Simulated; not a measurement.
The input, for the program:

```yaml
crystal:
  periodic: [false, false, false]
  atoms:
    - {symbol: Si, position_ang: [-0.085716, 0.000000, 0.000000]}
    - {symbol: H, position_ang: [-0.580588, 1.399708, 0.000000]}
    - {symbol: H, position_ang: [-0.580588, -0.699854, 1.212183]}
    - {symbol: H, position_ang: [-0.580588, -0.699854, -1.212183]}
    - {symbol: H, position_ang: [1.398899, 0.000000, 0.000000]}
    - {symbol: H, position_ang: [2.731284, 0.000000, 0.000000]}
basis:
  gaussian: {orbitals: "6-31G*"}
magnetization: {spin_polarized: false, initial_magnetization: 1}
correlation: {method: ccsd_t, frozen_orbitals: {Si: 0}}
output: {forces: true}
```

```sh
$ dft run in.yaml --threads 1 --pin off --events-out ev --progress --plain --max-ram 2393MiB
```

(1) What does the program do with this input?

Results:

(1) Refused. The input was made wrong on purpose (wrong frozen-orbital counts), so the run isn't a sound calculation of what was asked.
```
Error: "frozen_orbitals" has no count for H
```

Timing: the CCSD(T)/6-31G* run behind this (6 atoms in its input) lasted 0.06 s of wall time on one thread of Arm Neoverse N1. The host was shared with other jobs. The program was a development build.
